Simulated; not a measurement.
SrRh: from a trial structure to a relaxed crystal

These are results of DFT PBE, scalar-relativistic, plane waves, PAW, not measurements.

SrRh was placed on the CoSn structure type (P6/mmm, No. 191), with Sr in place of Co, Rh in place of Sn, at a guessed volume.

Input of the last, converged step (default PAW datasets):

```yaml
crystal:
  lattice:
    - [7.9216580871, 0.0, 0.0]
    - [-3.9608290435, 6.8603571435, 0.0]
    - [0.0, 0.0, 3.5344655826]
  atoms:
    - { symbol: Sr, position: [0.5, 0.0, 0.0] }
    - { symbol: Sr, position: [0.5, 0.5, 0.0] }
    - { symbol: Sr, position: [0.0, 0.5, 0.0] }
    - { symbol: Rh, position: [0.0, 0.0, 0.0] }
    - { symbol: Rh, position: [0.3333333333, 0.6666666667, 0.5] }
    - { symbol: Rh, position: [0.6666666667, 0.3333333333, 0.5] }
basis:
  ecutwfc: 420
kpoints:
  mp_grid: { grid: [6, 6, 10] }
hamiltonian:
  xc: pbe
scf:
  occupations: { method: gaussian, width: 0.1 }
output:
  forces: true
  stress: true
  eigenvalues: true
relax:
  adjacent_minimum: "off"
  f_tol: 0.01
  max_steps: 80
  cell: { stress_tol: 0.05 }
```

Launched as:

```bash
dft run input.yaml --threads 1 --pin off --max-ram 2560MiB --backend cpu --events-out ev --progress --plain --runs-dir out
```

It took 53 s on 1 thread of Intel(R) Xeon(R) 6975P-C (Granite Rapids), on a shared host, peak memory 0.62 GiB.

The program printed at the end:

```
SCF converged after 8 iterations
Free energy (F): -29837.242641 eV
Harris-Foulkes:  -29837.242641 eV  (|F-HF|=3.64e-12)
Internal energy: -29837.179357 eV  (E = F + TS)
E sigma→0 (E₀):  -29837.210999 eV
Entropy (-TS):   -0.063284 eV (-10.547 meV/atom)
Fermi energy:    7.656532 eV
--- Per-component energies (eV) ---
  E_band       = -1187.844735
  E_kinetic    = 2467.537587
  E_local      = -11018.129737  (includes V_loc(G=0)·N_el)
  E_nonlocal   = 1691.060893
  E_hartree    = 3968.127364
  E_xc         = -1180.128668
  E_vxc        = -1313.893252  (∫ρ·V_xc dr)
  E_paw        = -18854.430656  (= ΣΔE_a)
  E_vpaw       = -950.677772  (= ΣTr[D̂ρ^β])
  E_aug_tail   = 0.002663  (compensation charges beyond the density's cutoff)
  E_ewald      = -6911.218803
  E_smearing   = -0.063284  (= −TS)
  E_closure    =  0.000000  (closes the sum)
  Σ components = -29837.242641   (vs F -29837.242641, Δ=0.00e0)
--- Forces (eV/Å), atoms counted from 1 ---
  atom   1  Sr     0.00000000     0.00000000     0.00000000
  atom   2  Sr     0.00000000     0.00000000     0.00000000
  atom   3  Sr     0.00000000     0.00000000     0.00000000
  atom   4  Rh     0.00000000     0.00000000     0.00000000
  atom   5  Rh     0.00000000     0.00000000     0.00000000
  atom   6  Rh     0.00000000     0.00000000     0.00000000
  max |Σ_I F_I| component: 1.16e-18 eV/Å
--- Stress (GPa, compression-positive) ---
       -0.009445       0.000000       0.000000
        0.000000      -0.009445       0.000000
        0.000000       0.000000       0.013061
  P = ⅓ Tr σ = -0.0019 GPa (-0.019 kbar)
--- Relaxed structure (4 steps of the walk, 4 accepted, 1 SCFs on fresh bases) ---
  F+E_penalty+E_count = -29837.24264110 eV   max|allowed force component| = 6.939e-18 eV/Å   (the final SCF, on the basis selected at the relaxed cell)
  cell:  # Å, volume = 194.3869 Å³
    - [8.033439, 0.000000, 0.000000]
    - [-4.016719, 6.957162, 0.000000]
    - [0.000000, 0.000000, 3.478031]
  atoms:
    - { symbol: Sr, position: [0.500000, 0.000000, 0.000000] }
    - { symbol: Sr, position: [0.500000, 0.500000, 0.000000] }
    - { symbol: Sr, position: [0.000000, 0.500000, 0.000000] }
    - { symbol: Rh, position: [0.000000, 0.000000, 0.000000] }
    - { symbol: Rh, position: [0.333333, 0.666667, 0.500000] }
    - { symbol: Rh, position: [0.666667, 0.333333, 0.500000] }
```

Total energies depend on the potentials used, so only differences within one code and one set of settings carry meaning.

The result has space group P6/mmm (No. 191). Around Sr lie 4 Rh at 2.90 Å; Rh on Wyckoff site a (1 atom of the primitive cell) is coordinated by 2 Rh at 3.48 Å and 6 Sr at 4.02 Å; around Rh on Wyckoff site d (2 atoms of the primitive cell) lie 6 Sr at 2.90 Å and 2 Rh at 3.48 Å.

Against the elements it lies at 0.69 eV/atom. The zero of energy is the elements' standard structures at the same level; no fitted shifts are applied.

The k mesh leaves about 4 meV/atom of noise in metals.

A structure relaxed within its symmetry needn't be a true minimum.